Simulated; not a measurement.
# Molecular dynamics of C$_{3}$H$_{4}$ClFO

input.yaml

```yaml
crystal:
  periodic: [false, false, false]
  atoms:
    - { symbol: F, position_ang: [-0.920437, -1.354868, 1.212449] }
    - { symbol: C, position_ang: [0.078012, -0.681836, 0.57423] }
    - { symbol: Cl, position_ang: [1.74768, -1.498472, 0.925453] }
    - { symbol: C, position_ang: [-0.167807, -0.224236, -0.900738] }
    - { symbol: C, position_ang: [-0.287084, 1.306026, -0.446838] }
    - { symbol: O, position_ang: [0.197263, 0.747647, 1.136472] }
    - { symbol: H, position_ang: [0.669386, -0.503385, -1.562293] }
    - { symbol: H, position_ang: [-1.102096, -0.666529, -1.291716] }
    - { symbol: H, position_ang: [-0.819252, 1.052881, 1.136871] }
    - { symbol: H, position_ang: [0.687335, 1.771674, -0.780791] }
magnetization:
  spin_polarized: true
basis:
  gaussian: { orbitals: STO-3G }
hamiltonian:
  xc: r2scan
  dispersion: d4
md:
  timestep: 0.5
  n_steps: 200
  ensemble: nve
  temperature: 100.0
  initial_velocities: maxwell_boltzmann
  seed: 7578
```

Run as:

```bash
$ dft run input.yaml --threads 1 --pin off --max-ram 2048MiB --backend cpu --events-out ev --progress --plain --runs-dir out
```

It starts at the highest image of a converged band. Of that band: Neighbouring images differ by up to 2.5 eV, so the band resolves the path poorly. A vibrational analysis at the climbing image gives one clearly imaginary mode, 1079i cm⁻¹: a first-order saddle point.

Output, in part (step lines, the closing report, with atoms numbered from 0):

```
md step     0: t =     0.00 fs  T =   100.0 K  F+E_penalty+E_count = -20212.70770520 eV  E_kin = 0.103408 eV  conserved = -20212.60429720 eV  (39 SCF iters)
md step     1: t =     0.50 fs  T =    96.2 K  F+E_penalty+E_count = -20212.70372029 eV  E_kin = 0.099485 eV  conserved = -20212.60423502 eV  (28 SCF iters)
md step     2: t =     1.00 fs  T =    85.7 K  F+E_penalty+E_count = -20212.69258602 eV  E_kin = 0.088573 eV  conserved = -20212.60401340 eV  (28 SCF iters)
md step     3: t =     1.50 fs  T =    71.7 K  F+E_penalty+E_count = -20212.67783604 eV  E_kin = 0.074129 eV  conserved = -20212.60370688 eV  (27 SCF iters)
md step     4: t =     2.00 fs  T =    58.8 K  F+E_penalty+E_count = -20212.66427894 eV  E_kin = 0.060842 eV  conserved = -20212.60343687 eV  (27 SCF iters)
md step     5: t =     2.50 fs  T =    51.1 K  F+E_penalty+E_count = -20212.65611901 eV  E_kin = 0.052801 eV  conserved = -20212.60331848 eV  (27 SCF iters)
md step     6: t =     3.00 fs  T =    50.1 K  F+E_penalty+E_count = -20212.65519737 eV  E_kin = 0.051798 eV  conserved = -20212.60339892 eV  (26 SCF iters)
md step     7: t =     3.50 fs  T =    54.8 K  F+E_penalty+E_count = -20212.66026112 eV  E_kin = 0.056626 eV  conserved = -20212.60363524 eV  (27 SCF iters)
[... lines left out ...]
Total energy: -20214.21304006 eV, -742.8586275366 hartree
Atom 0 at    -0.831618    -1.414765     1.323224 Å, force    -0.194991     0.068287    -0.771162 eV/Å
Atom 1 at     0.027204    -0.645183     0.570712 Å, force    -0.063833     0.656579     4.551894 eV/Å
Atom 2 at     1.736648    -1.510791     0.868608 Å, force     0.060581     0.202904    -0.317559 eV/Å
Atom 3 at    -0.192494    -0.195689    -0.844571 Å, force    -0.015464    -0.867356    -2.717968 eV/Å
Atom 4 at    -0.145980     1.214541    -0.385236 Å, force     3.159255     5.255319     2.252793 eV/Å
Atom 5 at     0.044069     0.777725     1.121741 Å, force    -2.642004    -1.766974    -0.467521 eV/Å
Atom 6 at     0.693070    -0.546987    -1.389815 Å, force    -0.304113     0.002666    -1.021106 eV/Å
Atom 7 at    -1.177046    -0.449462    -1.298412 Å, force     0.581155    -0.326950     0.035582 eV/Å
Atom 8 at    -0.447937     2.201024    -0.847901 Å, force    -4.016996    -1.492925     0.386614 eV/Å
Atom 9 at     0.730953     1.848039    -0.178061 Å, force     3.436411    -1.731549    -1.931568 eV/Å
Dipole moment:    -0.437401     0.361357    -0.505861 e Å
```

The steps, from the saved trajectory:

```csv
time (fs),T (K),potential energy less start (eV),conserved less start (meV/atom)
0.0,100,0.000,0.00
3.0,50,0.053,0.09
6.0,49,0.053,0.04
9.0,43,0.059,0.06
12.0,53,0.050,0.07
15.0,93,0.007,0.03
18.0,156,-0.056,0.14
21.0,630,-0.546,0.23
24.0,1953,-1.914,0.17
27.0,3655,-3.693,-1.67
30.0,1804,-1.760,0.14
33.0,1278,-1.217,0.12
36.0,2483,-2.476,-1.10
39.0,1172,-1.090,1.81
42.0,2040,-2.010,-0.37
45.0,1547,-1.497,-0.03
48.0,2682,-2.672,-0.21
51.0,2733,-2.743,-2.02
54.0,1550,-1.508,-0.88
57.0,1449,-1.397,-0.23
60.0,2200,-2.174,-0.20
63.0,3017,-3.019,-0.26
66.0,2187,-2.158,-0.03
69.0,1447,-1.392,0.05
72.0,2004,-1.974,-0.51
75.0,2543,-2.536,-0.93
78.0,2332,-2.312,-0.43
81.0,2485,-2.469,-0.28
84.0,2467,-2.460,-1.15
87.0,1088,-1.021,0.13
90.0,1631,-1.586,-0.34
93.0,2504,-2.488,-0.19
96.0,3498,-3.526,-1.22
99.0,1807,-1.763,0.21
```

All steps were run. The conserved energy stayed within 3.1 meV per atom of its start (net change -0.13 meV per atom), so there is no drift, though single steps change it by up to 34 meV in the whole system, a sign of fast motions only just resolved. The system heated up, since it started high on the potential surface and ran downhill. A run of 0.1 ps of so small a system gives no equilibrium averages. The orbitals stay closed-shell, which can raise the energy where a bond breaks towards radicals; this wasn't checked here. Limits of this set-up: minimal basis.

The step under study would form O6–H9 and break C5–H9. These pairs go: O6–H9 1.06 → 2.48 Å, C5–H9 1.69 → 1.13 Å. In the last frame they stand as before the step (other bonds may differ from the relaxed reactants and products). These pairs come and go: their bonding changes 10 times, last at 82 of 100 fs, so the outcome isn't settled. It ends as one piece, C3H4ClFO. Pairs count as bonded within 1.25 times the sum of covalent radii (0.12 Å more for H–H).

Last frame:

```xyz
10
Properties=species:S:1:pos:R:3
F -0.832 -1.415 1.323
C 0.027 -0.645 0.571
Cl 1.737 -1.511 0.869
C -0.193 -0.196 -0.845
C -0.146 1.214 -0.385
O 0.044 0.778 1.122
H 0.693 -0.547 -1.390
H -1.177 -0.450 -1.298
H -0.448 2.201 -0.848
H 0.731 1.848 -0.178
```

The run took 11 min on 1 CPU thread of a shared host.
